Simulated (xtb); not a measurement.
# C2H2ClS− (SMILES C=C([S-])Cl): GFN2-xTB

Aim: the energy change on altering one bond length of C2H2ClS− at GFN2-xTB, from 2 runs. 

The calculation is run with xtb 6.7.1.

1 further run of the same task is left out (set aside as unsound or not needed).

## Step 1: The structure to begin with

The species is C2H2ClS− (6 atoms), meant as a singlet with charge -1. As SMILES, `C=C([S-])Cl`. Geometry: relaxed at GFN2-xTB.

Bond lengths: C1–C2 1.335 Å, C2–S3 1.669 Å, C2–Cl4 1.826 Å, C1–H5 1.077 Å, C1–H6 1.077 Å. Angles: C1–C2–S3 130.0°, C1–C2–Cl4 113.2°, S3–C2–Cl4 116.8°, C2–C1–H5 122.8°, C2–C1–H6 119.2°, H5–C1–H6 118.0°.

## Step 2: Energy and forces at GFN2-xTB

mol.coord

```
$coord
      0.974097125461      0.641939964535      0.912756615455  c
     -0.754605436086     -0.271856000289     -0.682531281692  c
     -2.931191986430      1.235691912893     -2.395303452008  s
     -0.650349245790     -3.707945012696     -0.974078228200  cl
      2.286077282005     -0.548115062448      1.915728756101  h
      1.075972260839      2.650284198004      1.223427590344  h
$end
```

Started as:

```sh
xtb mol.coord --gfn2 -c -1 --grad -P 1 > run.log 2> xtb.err
```

Log:

```text
* xtb version 6.7.1
[...]
          :  # basis functions                  30          :
[...]
          :  # electrons                        24          :
[...]
          :  Hamiltonian                  GFN2-xTB          :
[...]
          :  net charge                         -1          :
          :  unpaired electrons                  0          :
[...]
   *** convergence criteria satisfied after 14 iterations ***
[...]
         ::                     SUMMARY                     ::
         :::::::::::::::::::::::::::::::::::::::::::::::::::::
         :: total energy             -13.304879630882 Eh    ::
         :: gradient norm              0.000087969093 Eh/a0 ::
         :: HOMO-LUMO gap              3.409792168748 eV    ::
         ::.................................................::
         :: SCC energy               -13.412723728215 Eh    ::
         :: -> isotropic ES            0.118347547250 Eh    ::
         :: -> anisotropic ES          0.000804677872 Eh    ::
         :: -> anisotropic XC          0.003235441100 Eh    ::
         :: -> dispersion             -0.004606244385 Eh    ::
         :: repulsion energy           0.107844097333 Eh    ::
         :: add. restraining           0.000000000000 Eh    ::
         :: total charge              -1.000000000000 e     ::
         :::::::::::::::::::::::::::::::::::::::::::::::::::::
[...]
        12        2.0000           -0.1600387              -4.3549 (HOMO)
        13                         -0.0347311              -0.9451 (LUMO)
[...]
     #   Z          covCN         q      C6AA      α(0)
     1   6          2.939    -0.148    31.823     9.252
     2   6          2.839     0.171    24.320     8.082
     3  16          1.131    -0.658   169.515    22.016
     4  17          1.048    -0.351   110.510    16.083
     5   1          0.926    -0.012     3.279     2.832
     6   1          0.926    -0.001     3.081     2.745
[...]
     #   Z sym  total        # sym  WBO       # sym  WBO       # sym  WBO
 ---------------------------------------------------------------------------
     1   6      3.944 --     2      1.746     5      0.976     6      0.970
                             3      0.217
     2   6      3.887 --     1      1.746     3      1.331     4      0.802
     3  16      1.650 --     2      1.331     1      0.217
     4  17      0.944 --     2      0.802
     5   1      1.000 --     1      0.976
     6   1      1.000 --     1      0.970
 ---------------------------------------------------------------------------
[...]
molecular dipole:
                 x           y           z       tot (Debye)
 q only:        1.854       0.350       1.641
   full:        2.096       0.296       1.844       7.135
molecular quadrupole (traceless):
[...]
          | TOTAL ENERGY              -13.304879630882 Eh   |
          | GRADIENT NORM               0.000087969093 Eh/α |
          | HOMO-LUMO GAP               3.409792168748 eV   |
           -------------------------------------------------
[...]
```

Standard error:

```text
normal termination of xtb
```

Wall time 0.034 s (1 thread of Arm Neoverse N1, shared host).

## Step 3: The distorted shape at the same level

struc.xyz

```xyz
6
start
C      0.16830     0.65460     0.21761
C     -0.74649     0.17104    -0.62658
S     -1.89829     0.96880    -1.53294
Cl    -0.69132    -1.64726    -0.78086
H      1.20974    -0.29005     1.01376
H      0.22221     1.71737     0.38201
```

Started as:

```sh
xtb struc.xyz -c -1 --gfn2 --grad | tee out.txt
```

Log, shortened:

```text
* xtb version 6.7.1
[...]
          :  # basis functions                  30          :
[...]
          :  # electrons                        24          :
[...]
          :  Hamiltonian                  GFN2-xTB          :
[...]
          :  net charge                         -1          :
          :  unpaired electrons                  0          :
[...]
   *** convergence criteria satisfied after 15 iterations ***
[...]
         ::                     SUMMARY                     ::
         :::::::::::::::::::::::::::::::::::::::::::::::::::::
         :: total energy             -13.238483272121 Eh    ::
         :: gradient norm              0.096495513886 Eh/a0 ::
         :: HOMO-LUMO gap              2.900244159989 eV    ::
         ::.................................................::
         :: SCC energy               -13.327988513161 Eh    ::
         :: -> isotropic ES            0.110709735892 Eh    ::
         :: -> anisotropic ES          0.002469361146 Eh    ::
         :: -> anisotropic XC          0.005253586027 Eh    ::
         :: -> dispersion             -0.005366313445 Eh    ::
         :: repulsion energy           0.089505241040 Eh    ::
         :: add. restraining           0.000000000000 Eh    ::
         :: total charge              -1.000000000000 e     ::
         :::::::::::::::::::::::::::::::::::::::::::::::::::::
[...]
        12        2.0000           -0.1713347              -4.6623 (HOMO)
        13                         -0.0647526              -1.7620 (LUMO)
[...]
molecular dipole:
                 x           y           z       tot (Debye)
 q only:        2.040      -0.036       1.759
   full:        2.386      -0.083       2.053       8.003
molecular quadrupole (traceless):
[...]
          | TOTAL ENERGY              -13.238483272121 Eh   |
          | GRADIENT NORM               0.096495513886 Eh/α |
          | HOMO-LUMO GAP               2.900244159989 eV   |
           -------------------------------------------------
[...]
```

Standard error:

```text
normal termination of xtb
```

Wall time 0.035 s (1 thread of Arm Neoverse N1, shared host).

## Step 4: Outcome

Level: GFN2-xTB.

| quantity | value |
| --- | --- |
| first shape: total energy | -13.30488 Eh |
| first shape: HOMO energy | -4.35 eV |
| first shape: LUMO energy | -0.95 eV |
| first shape: HOMO–LUMO gap | 3.41 eV |
| first shape: dispersion energy | -12.09 kJ/mol |
| first shape: largest force on an atom | 0.003 eV/Å |
| first shape: mean polarisability (D4 model) | 61.0 bohr³ |
| distorted shape: total energy | -13.23848 Eh |
| distorted shape: HOMO energy | -4.66 eV |
| distorted shape: LUMO energy | -1.76 eV |
| distorted shape: HOMO–LUMO gap | 2.90 eV |
| distorted shape: dispersion energy | -14.09 kJ/mol |
| distorted shape: largest force on an atom | 4.082 eV/Å |
| distorted shape: mean polarisability (D4 model) | 65.9 bohr³ |
| energy change with the C1–H5 bond stretched from 1.077 to 1.616 Å | 1.807 eV |

With the C1–H5 bond stretched from 1.077 to 1.616 Å the energy rises by 1.81 eV (42 kcal/mol). Mulliken charges (first shape) run from -0.66 on S3 to +0.17 on C2.
